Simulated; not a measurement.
## What a trial cell of CoMo relaxes into

Theory: DFT PBE, scalar-relativistic, plane waves, PAW. Cutoff 420 eV, Γ-centred k mesh, Gaussian smearing, no spin polarisation in the final step.

The start puts CoMo on the CuAu (L1_0) structure type (P4/mmm, No. 123), with Co in place of Cu, Mo in place of Au, at a guessed volume.

```
CELL_PARAMETERS angstrom
2.73948 0.00000 0.00000
0.00000 2.73948 0.00000
0.00000 0.00000 3.59067
ATOMIC_POSITIONS crystal
Co 0.50000 0.50000 0.50000
Mo 0.00000 0.00000 0.00000
```

Cell and atoms relax at zero pressure; the relaxation can't lower the symmetry of the start. After a coarse first stage the cell is made exact in the group found at 0.06 Å.

Formation energies are uncorrected and refer to the elements' standard structures at the same level.

(1) What does it relax into?

(2) What are its volume, energy, density and gap?

## Answers

(1) It keeps P4/mmm (No. 123). The result has the CuAu (L1_0) structure. Conventional cell: a = 2.642 Å, c = 3.707 Å. Co is coordinated by 8 Mo at 2.63 Å and 4 Co at 2.64 Å; around Mo lie 8 Co at 2.63 Å and 4 Mo at 2.64 Å.

```
Co Mo
1.0
     2.64184    0.00000    0.00000
     0.00000    2.64184    0.00000
     0.00000    0.00000    3.70661
Co Mo
1 1
Direct
  0.50000 0.50000 0.50000
  0.00000 0.00000 0.00000
```

(2) The volume per atom is 12.93 Å³, the density is 9.94 g/cm³ and the energy over the elements is 0.02 eV/atom. The gap on the 20×20×16 mesh is 0 eV (a metal).

The final run used a 20×20×16 mesh on its 2-atom cell and 0.10 eV smearing. For metals, differences of a few meV/atom aren't resolved. A structure relaxed within its symmetry needn't be a true minimum.

Cost: 3 runs of about 0.67 core-minutes in all, on Intel Xeon 6975P-C (Granite Rapids) (shared hosts).